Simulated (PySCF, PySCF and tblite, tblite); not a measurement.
**C₄H₇N: conformers and averaged spectra**

Aim: find the conformers of C₄H₇N (`CCCC#N`), weigh them, and average their properties.

Computed with tblite 0.8.0 (tight binding) and PySCF 2.14.0 (DFT, with response routines of our own); each step states its level. Atoms count from 0 throughout.

## Step 1: The molecule as given

12 atoms, charge 0, multiplicity 1; geometry from: MMFF94s geometry.

Bonds of the start (Å): C0–C1 1.51, C0–H5 1.10, C0–H6 1.09, C0–H7 1.10, C1–C2 1.53, C1–H8 1.11, C1–H9 1.10, C2–C3 1.47, C2–H10 1.10, C2–H11 1.09, C3–N4 1.16.

## Step 2: GFN2-xTB relaxation, conformer 1

Job settings and geometry (Å):

```
{"job": {"xc": "GFN2-xTB", "basis": "xTB", "kind": "relax"}, "charge": 0, "multiplicity": 1}
C     -1.167800     0.805700     0.058100
C     -0.490700    -0.516600     0.321900
C      0.829300    -0.690000    -0.441600
C      1.871200     0.226600     0.028000
N      2.703300     0.931600     0.422700
H     -1.388300     0.930400    -1.011700
H     -0.564700     1.656600     0.387200
H     -2.123500     0.858600     0.599500
H     -0.299600    -0.624200     1.409800
H     -1.172800    -1.331300     0.049900
H      0.642100    -0.524200    -1.516000
H      1.162800    -1.724000    -0.333800
```

On the command line:

```bash
> OMP_NUM_THREADS=1 python ens_run.py task.json out
```

This one command runs the whole study; its stages follow in the order run.

The program printed:

```text
step      E/eV     max force
  0    -408.55245    2.154
  1    -408.51244    5.435
  2    -408.59287    0.533
  3    -408.59941    0.364
  4    -408.60746    0.194
  5    -408.60961    0.124
  6    -408.61043    0.067
  7    -408.61097    0.064
  8    -408.61133    0.051
  9    -408.61160    0.043
 10    -408.61193    0.049
 11    -408.61236    0.057
 12    -408.61283    0.059
 13    -408.61324    0.052
 14    -408.61358    0.059
 15    -408.61390    0.064
 16    -408.61422    0.051
 17    -408.61451    0.043
 18    -408.61478    0.043
 19    -408.61505    0.056
 20    -408.61533    0.060
 21    -408.61553    0.040
 22    -408.61565    0.028
 23    -408.61565    0.028
 24    -408.61571    0.026
 25    -408.61584    0.017
 26    -408.61586    0.043
 27    -408.61594    0.025
 28    -408.61601    0.021
 29    -408.61608    0.022
 30    -408.61614    0.026
 31    -408.61623    0.027
 32    -408.61630    0.023
 33    -408.61636    0.022
 34    -408.61641    0.017
 35    -408.61646    0.020
 36    -408.61651    0.019
 37    -408.61655    0.019
 38    -408.61660    0.019
 39    -408.61665    0.021
 40    -408.61669    0.016
 41    -408.61672    0.014
 42    -408.61674    0.014
 43    -408.61677    0.015
 44    -408.61681    0.020
 45    -408.61685    0.019
 46    -408.61688    0.014
 47    -408.61691    0.012
 48    -408.61693    0.012
 49    -408.61695    0.010
 50    -408.61696    0.008
 51    -408.61697    0.006
 52    -408.61698    0.007
 53    -408.61698    0.008
 54    -408.61699    0.007
 55    -408.61699    0.005
 56    -408.61700    0.004
 57    -408.61700    0.006
 58    -408.61700    0.005
 59    -408.61700    0.005
 60    -408.61701    0.005
 61    -408.61701    0.005
 62    -408.61701    0.007
 63    -408.61702    0.009
 64    -408.61703    0.007
 65    -408.61703    0.005
 66    -408.61703    0.004
 67    -408.61704    0.005
 68    -408.61704    0.005
 69    -408.61704    0.004
 70    -408.61704    0.003
```

The energy fell by 0.065 eV, and the atoms moved 0.07 Å (root mean square).

**GFN2-xTB relaxation, conformer 2**

Job settings and geometry (Å):

```
{"job": {"xc": "GFN2-xTB", "basis": "xTB", "kind": "relax"}, "charge": 0, "multiplicity": 1}
C     -1.569500     0.147400     0.475600
C     -0.123600     0.566100     0.353600
C      0.781300    -0.629500     0.007700
C      2.178300    -0.210200    -0.110900
N      3.289900     0.101000    -0.179800
H     -1.949700    -0.260400    -0.472600
H     -2.196200     1.018600     0.730300
H     -1.706700    -0.602800     1.259200
H     -0.018700     1.343300    -0.395900
H      0.202100     1.000400     1.318700
H      0.442400    -1.063900    -0.948400
H      0.671800    -1.410700     0.768400
```

The program printed:

```text
step      E/eV     max force
  0    -408.56529    1.750
  1    -408.55281    4.145
  2    -408.59999    0.536
  3    -408.60669    0.367
  4    -408.61103    0.169
  5    -408.61380    0.105
  6    -408.61433    0.077
  7    -408.61482    0.048
  8    -408.61498    0.032
  9    -408.61498    0.032
 10    -408.61501    0.072
 11    -408.61508    0.042
 12    -408.61513    0.021
 13    -408.61517    0.017
 14    -408.61519    0.018
 15    -408.61523    0.018
 16    -408.61525    0.013
 17    -408.61526    0.009
 18    -408.61527    0.008
 19    -408.61528    0.008
 20    -408.61528    0.008
 21    -408.61529    0.006
 22    -408.61529    0.004
```

Relaxing gained 0.050 eV and moved the atoms by 0.02 Å on average (rms).

## Step 3: DFT optimisation, start 1: PBE0-D3(BJ)/def2-SVP

Job settings and geometry (Å):

```
{"job": {"kind": "geom", "xc": "PBE0", "basis": "def2-SVP", "d3": "d3bj", "grid": 1, "maxiter": 40}, "charge": 0, "multiplicity": 1}
C     -1.143106     0.814775     0.064530
C     -0.505190    -0.543717     0.325693
C      0.814382    -0.705041    -0.441669
C      1.801646     0.235114     0.023953
N      2.575917     0.983322     0.407961
H     -1.372812     0.934757    -0.992609
H     -0.468213     1.614484     0.362419
H     -2.066628     0.914475     0.629624
H     -0.314860    -0.659964     1.394916
H     -1.187132    -1.338778     0.016314
H      0.652948    -0.535837    -1.510449
H      1.214246    -1.714276    -0.306710
```

The program printed:

```text
step      E/eV     max force
  0     -5740.85494   1.8938
  1     -5740.90084   0.1838
  2     -5740.90146   0.0826
  3     -5740.90232   0.0171
```

Run time: 15 s. Hardware: 1 thread of Arm Neoverse V1, shared host; peak memory 0.4 GiB.

Gain 0.047 eV; displacement 0.05 Å root mean square.

## Step 4: DFT optimisation, start 2: PBE0-D3(BJ)/def2-SVP

Job settings and geometry (Å):

```
{"job": {"kind": "geom", "xc": "PBE0", "basis": "def2-SVP", "d3": "d3bj", "grid": 1, "maxiter": 40}, "charge": 0, "multiplicity": 1}
C     -1.577622     0.152179     0.476205
C     -0.117788     0.571574     0.364418
C      0.772811    -0.624725     0.004442
C      2.153609    -0.230848    -0.100604
N      3.245296     0.098730    -0.180305
H     -1.932422    -0.260012    -0.466262
H     -2.197839     1.008233     0.729738
H     -1.703556    -0.602406     1.250053
H     -0.012793     1.342029    -0.402535
H      0.218145     0.997759     1.312165
H      0.461591    -1.052793    -0.953166
H      0.691767    -1.400405     0.771848
```

The program printed:

```text
step      E/eV     max force
  0     -5740.84451   1.8939
  1     -5740.88825   0.1896
  2     -5740.88904   0.0117
```

Run time: 11 s. Hardware: 1 thread of Arm Neoverse V1, shared host; peak memory 0.4 GiB.

The energy fell by 0.045 eV, and the atoms moved 0.02 Å (root mean square).

## Step 5: Shieldings, conformer 1: WP04/pcSseg-2

Job settings and geometry (Å):

```
{"job": {"xc": "WP04", "basis": "pcSseg-2", "kind": "nmr", "pop": true}, "charge": 0, "multiplicity": 1}
C     -1.155754     0.821261     0.079012
C     -0.511756    -0.534626     0.313722
C      0.819118    -0.713187    -0.424523
C      1.836357     0.241677     0.001371
N      2.623290     1.011300     0.358377
H     -1.371039     0.982503    -0.989049
H     -0.498811     1.638561     0.414375
H     -2.104713     0.908150     0.627788
H     -0.344440    -0.694032     1.391180
H     -1.185767    -1.340496    -0.017861
H      0.676001    -0.593870    -1.511693
H      1.218711    -1.727927    -0.268726
```

The program printed:

```text
coarse grid: 9752 points
cycle   1  E = -216.5667734105  dE =  3.068e-01  |g| = 7.328e-01  |ddm| = 2.143e+00
cycle   2  E = -216.2150216932  dE =  3.518e-01  |g| = 1.416e+00  |ddm| = 1.555e+00
cycle   3  E = -216.6590933324  dE = -4.441e-01  |g| = 3.902e-01  |ddm| = 1.153e+00
cycle   4  E = -216.6938015990  dE = -3.471e-02  |g| = 5.299e-02  |ddm| = 2.235e-01
cycle   5  E = -216.6943822045  dE = -5.806e-04  |g| = 2.031e-02  |ddm| = 5.444e-02
cycle   6  E = -216.6944786205  dE = -9.642e-05  |g| = 4.015e-03  |ddm| = 1.941e-02
cycle   7  E = -216.6944822794  dE = -3.659e-06  |g| = 9.286e-04  |ddm| = 3.292e-03
final grid: 93432 points
cycle   8  E = -216.7085800209  dE = -1.402e-04  |g| = 7.867e-03  |ddm| = 6.026e-02
cycle   9  E = -216.7085683940  dE =  1.163e-05  |g| = 1.034e-02  |ddm| = 1.137e-02
cycle  10  E = -216.7085924832  dE = -2.409e-05  |g| = 3.495e-03  |ddm| = 6.818e-03
cycle  11  E = -216.7085949197  dE = -2.436e-06  |g| = 8.628e-04  |ddm| = 2.171e-03
cycle  12  E = -216.7085950677  dE = -1.480e-07  |g| = 2.009e-04  |ddm| = 5.337e-04
cycle  13  E = -216.7085950773  dE = -9.599e-09  |g| = 4.381e-05  |ddm| = 1.939e-04
cycle  14  E = -216.7085950777  dE = -4.148e-10  |g| = 9.768e-06  |ddm| = 3.120e-05
converged SCF energy = -216.7085950777

GIAO shielding tensors (ppm)
atom      isotropic    diamagn.    paramagn.     s11        s22        s33       span
  0 C      155.956     242.590     -86.634    144.608    152.192    171.067     26.459
  1 C      145.860     241.582     -95.723    137.589    145.723    154.267     16.678
  2 C      149.307     242.867     -93.559    134.505    150.371    163.046     28.541
  3 C       49.441     263.939    -214.498    -74.031    -68.840    291.193    365.224
  4 N      -43.560     330.473    -374.033   -221.659   -212.277    303.256    524.915
  5 H       30.831      31.036      -0.205     27.388     28.676     36.429      9.041
  6 H       30.097      31.806      -1.710     26.144     29.525     34.621      8.477
  7 H       30.482      29.453       1.030     26.540     27.979     36.929     10.390
  8 H       30.005      31.218      -1.214     25.909     28.898     35.207      9.297
  9 H       30.183      30.343      -0.161     25.613     28.938     35.997     10.383
 10 H       29.602      30.092      -0.490     25.733     28.436     34.637      8.904
 11 H       29.311      28.014       1.297     24.579     28.235     35.119     10.540
```

Wall time 43 s (1 thread of Arm Neoverse V1, shared host); peak memory 1.1 GiB.

In short: HOMO -10.31 eV, LUMO -1.52 eV; dipole 4.13 D.

The fields below are evaluated on a grid from the run's orbitals.

Frontier orbitals at WP04/pcSseg-2, with the share of their density that lies nearest to each atom:

| orbital | energy (eV) | lies on |
| --- | --- | --- |
| HOMO | -10.31 | N4 49 %; C3 30 % |
| LUMO | -1.52 | N4 27 %; C3 26 %; H9, H10 about 9 % each |

ELF in a plane through or near 8 of the atoms.

Ten even steps from '0' (0.00) to '9' (1.00):
```
0000000000000000000000000000
0000000000000000000000000000
0000002321000000000000000000
0000247775210000000000000000
0001579987420004873100000000
0002688757640069997300000000
0001467568761079997311100000
0000347864661048996577630000
0000246706471025525999970000
0000124567974357626999970000
0000001257538846975799850000
0000000167428821651145310000
0000003899976668971000000000
0000007999971289996100000000
0000006999830199998300000000
0000000156200069994100000000
0000000000000012310000000000
0000000000000000000000000000
0000000000000000000000000000
0000000000000000000000000000
```
The map spans 9.9 Å across and 8.7 Å up, centred on the molecule. Atoms in the plane (x, y in Å): C0 (1.3, 0.5), C1 (0.4, -0.6), C3 (-1.7, 0.7), N4 (-2.2, 1.7), H6 (1.0, 1.5), H7 (2.3, 0.4), H9 (0.8, -1.6), H11 (-1.7, -1.3).

log10 of the density (e/Å³) in the same plane.

Ten even steps from '0' (-4.0) to '9' (1.4):
```
0000000000000000000000000000
0000112222110000000000000000
0001223333221101110000000000
0012344554432222222110000000
0023456666543333443321000000
0123567887654455665433210000
0123567888765456776544321000
0123457788765556777665432100
0123456789775566787776532100
0012345677776667787776542100
0011234567777777777665432100
0001234567777788765554321000
0000224577777777765433210000
0000124567765677765422100000
0000123455554566664321000000
0000012233333344443210000000
0000001122211223322100000000
0000000000000111110000000000
0000000000000000000000000000
0000000000000000000000000000
```
The map spans 9.9 Å across and 8.7 Å up, centred on the molecule. Atoms in the plane (x, y in Å): C0 (1.3, 0.5), C1 (0.4, -0.6), C3 (-1.7, 0.7), N4 (-2.2, 1.7), H6 (1.0, 1.5), H7 (2.3, 0.4), H9 (0.8, -1.6), H11 (-1.7, -1.3).

On the surface of density 0.002 e/bohr³ the electrostatic potential runs from -1.94 V near N4 to 1.35 V near H11.

## Step 6: Single-point energy, conformer 1: B3LYP/def2-TZVP

Changed since step 5:

```diff
@@ -1,2 +1,2 @@
-{"job": {"xc": "WP04", "basis": "pcSseg-2", "kind": "nmr", "pop": true}, "charge": 0, "multiplicity": 1}
+{"job": {"xc": "B3LYP", "basis": "def2-TZVP", "kind": "sp"}, "charge": 0, "multiplicity": 1}
 C     -1.155754     0.821261     0.079012
```

The program printed:

```text
coarse grid: 9752 points
cycle   1  E = -211.4068431885  dE =  3.488e-01  |g| = 5.131e-01  |ddm| = 2.481e+00
cycle   2  E = -211.2294419220  dE =  1.774e-01  |g| = 1.034e+00  |ddm| = 1.861e+00
cycle   3  E = -211.4638047659  dE = -2.344e-01  |g| = 1.959e-01  |ddm| = 1.381e+00
cycle   4  E = -211.4722880949  dE = -8.483e-03  |g| = 4.681e-02  |ddm| = 1.418e-01
cycle   5  E = -211.4727798897  dE = -4.918e-04  |g| = 1.084e-02  |ddm| = 5.052e-02
cycle   6  E = -211.4728077021  dE = -2.781e-05  |g| = 2.106e-03  |ddm| = 1.132e-02
cycle   7  E = -211.4728086951  dE = -9.930e-07  |g| = 5.222e-04  |ddm| = 2.491e-03
final grid: 93432 points
cycle   8  E = -211.4662338701  dE = -4.898e-05  |g| = 5.291e-03  |ddm| = 5.701e-02
cycle   9  E = -211.4662307927  dE =  3.077e-06  |g| = 6.241e-03  |ddm| = 8.742e-03
cycle  10  E = -211.4662403405  dE = -9.548e-06  |g| = 1.038e-03  |ddm| = 4.448e-03
cycle  11  E = -211.4662404945  dE = -1.540e-07  |g| = 6.260e-04  |ddm| = 1.363e-03
cycle  12  E = -211.4662405729  dE = -7.841e-08  |g| = 1.064e-04  |ddm| = 4.490e-04
cycle  13  E = -211.4662405755  dE = -2.608e-09  |g| = 2.603e-05  |ddm| = 9.556e-05
cycle  14  E = -211.4662405757  dE = -1.494e-10  |g| = 5.067e-06  |ddm| = 1.909e-05
converged SCF energy = -211.4662405757
```

Wall time 7.9 s (1 thread of Arm Neoverse V1, shared host); peak memory 0.83 GiB.

This run: HOMO -8.99 eV, LUMO 0.15 eV; dipole 4.10 D.

## Step 7: Shieldings, conformer 2: WP04/pcSseg-2

Job settings and geometry (Å):

```
{"job": {"xc": "WP04", "basis": "pcSseg-2", "kind": "nmr", "pop": false}, "charge": 0, "multiplicity": 1}
C     -1.585024     0.153367     0.477128
C     -0.128889     0.570363     0.365679
C      0.779520    -0.608569     0.006686
C      2.183922    -0.235608    -0.106379
N      3.293536     0.082273    -0.189533
H     -1.956956    -0.266686    -0.471024
H     -2.223619     1.011190     0.733918
H     -1.725646    -0.612009     1.257092
H     -0.013426     1.356172    -0.398255
H      0.216537     1.012081     1.314184
H      0.465216    -1.059343    -0.949754
H      0.696027    -1.403916     0.766256
```

The program printed:

```text
coarse grid: 9752 points
cycle   1  E = -216.5664245808  dE =  3.053e-01  |g| = 7.328e-01  |ddm| = 2.170e+00
cycle   2  E = -216.2091386256  dE =  3.573e-01  |g| = 1.428e+00  |ddm| = 1.729e+00
cycle   3  E = -216.6592150632  dE = -4.501e-01  |g| = 3.847e-01  |ddm| = 1.278e+00
cycle   4  E = -216.6931777452  dE = -3.396e-02  |g| = 5.202e-02  |ddm| = 2.273e-01
cycle   5  E = -216.6937047543  dE = -5.270e-04  |g| = 2.339e-02  |ddm| = 6.133e-02
cycle   6  E = -216.6938400634  dE = -1.353e-04  |g| = 2.896e-03  |ddm| = 2.331e-02
cycle   7  E = -216.6938417705  dE = -1.707e-06  |g| = 9.106e-04  |ddm| = 2.327e-03
final grid: 93432 points
cycle   8  E = -216.7089547304  dE = -1.426e-04  |g| = 7.944e-03  |ddm| = 7.223e-02
cycle   9  E = -216.7089411260  dE =  1.360e-05  |g| = 1.082e-02  |ddm| = 1.188e-02
cycle  10  E = -216.7089671487  dE = -2.602e-05  |g| = 3.878e-03  |ddm| = 7.173e-03
cycle  11  E = -216.7089701929  dE = -3.044e-06  |g| = 8.438e-04  |ddm| = 2.566e-03
cycle  12  E = -216.7089703304  dE = -1.375e-07  |g| = 2.399e-04  |ddm| = 5.935e-04
cycle  13  E = -216.7089703446  dE = -1.419e-08  |g| = 3.647e-05  |ddm| = 2.417e-04
cycle  14  E = -216.7089703448  dE = -2.664e-10  |g| = 1.091e-05  |ddm| = 2.635e-05
converged SCF energy = -216.7089703448

GIAO shielding tensors (ppm)
atom      isotropic    diamagn.    paramagn.     s11        s22        s33       span
  0 C      154.449     240.522     -86.073    144.421    147.222    171.704     27.282
  1 C      144.811     242.184     -97.372    132.509    144.539    157.387     24.878
  2 C      149.124     244.791     -95.667    131.058    147.528    168.787     37.729
  3 C       49.477     261.522    -212.045    -74.821    -69.555    292.807    367.628
  4 N      -41.335     330.089    -371.424   -213.292   -212.491    301.780    515.072
  5 H       30.791      30.419       0.371     27.129     29.056     36.186      9.057
  6 H       30.417      28.588       1.829     26.483     27.897     36.871     10.387
  7 H       30.788      29.879       0.909     27.126     29.050     36.187      9.060
  8 H       29.950      31.713      -1.763     25.644     29.667     34.538      8.894
  9 H       29.952      30.944      -0.992     25.650     29.667     34.538      8.889
 10 H       29.591      30.843      -1.252     25.088     29.682     34.004      8.916
 11 H       29.590      29.955      -0.365     25.087     29.685     33.999      8.911
```

Wall time 38 s (1 thread of Arm Neoverse V1, shared host); peak memory 1.1 GiB.

In short: HOMO -10.30 eV, LUMO -1.43 eV; dipole 4.29 D.

## Step 8: Single-point energy, conformer 2: B3LYP/def2-TZVP

Changed since step 7:

```diff
@@ -1,2 +1,2 @@
-{"job": {"xc": "WP04", "basis": "pcSseg-2", "kind": "nmr", "pop": false}, "charge": 0, "multiplicity": 1}
+{"job": {"xc": "B3LYP", "basis": "def2-TZVP", "kind": "sp"}, "charge": 0, "multiplicity": 1}
 C     -1.585024     0.153367     0.477128
```

The program printed:

```text
coarse grid: 9752 points
cycle   1  E = -211.4061003679  dE =  3.479e-01  |g| = 5.132e-01  |ddm| = 2.501e+00
cycle   2  E = -211.2252580549  dE =  1.808e-01  |g| = 1.044e+00  |ddm| = 2.174e+00
cycle   3  E = -211.4632416323  dE = -2.380e-01  |g| = 1.910e-01  |ddm| = 1.629e+00
cycle   4  E = -211.4713649228  dE = -8.123e-03  |g| = 4.588e-02  |ddm| = 1.414e-01
cycle   5  E = -211.4718308773  dE = -4.660e-04  |g| = 1.280e-02  |ddm| = 6.190e-02
cycle   6  E = -211.4718715590  dE = -4.068e-05  |g| = 1.499e-03  |ddm| = 1.502e-02
cycle   7  E = -211.4718720364  dE = -4.773e-07  |g| = 4.672e-04  |ddm| = 2.012e-03
final grid: 93432 points
cycle   8  E = -211.4664120259  dE = -4.605e-05  |g| = 5.554e-03  |ddm| = 6.677e-02
cycle   9  E = -211.4664076300  dE =  4.396e-06  |g| = 6.896e-03  |ddm| = 8.973e-03
cycle  10  E = -211.4664190526  dE = -1.142e-05  |g| = 1.617e-03  |ddm| = 4.787e-03
cycle  11  E = -211.4664195498  dE = -4.973e-07  |g| = 5.379e-04  |ddm| = 2.042e-03
cycle  12  E = -211.4664196072  dE = -5.739e-08  |g| = 1.129e-04  |ddm| = 3.543e-04
cycle  13  E = -211.4664196103  dE = -3.077e-09  |g| = 2.122e-05  |ddm| = 1.257e-04
cycle  14  E = -211.4664196104  dE = -9.612e-11  |g| = 5.521e-06  |ddm| = 1.633e-05
converged SCF energy = -211.4664196104
```

Run time: 8.4 s. Hardware: 1 thread of Arm Neoverse V1, shared host; peak memory 0.8 GiB.

Key values: HOMO -8.99 eV, LUMO 0.20 eV; dipole 4.24 D.

(Part 1 of 2 ends here.)
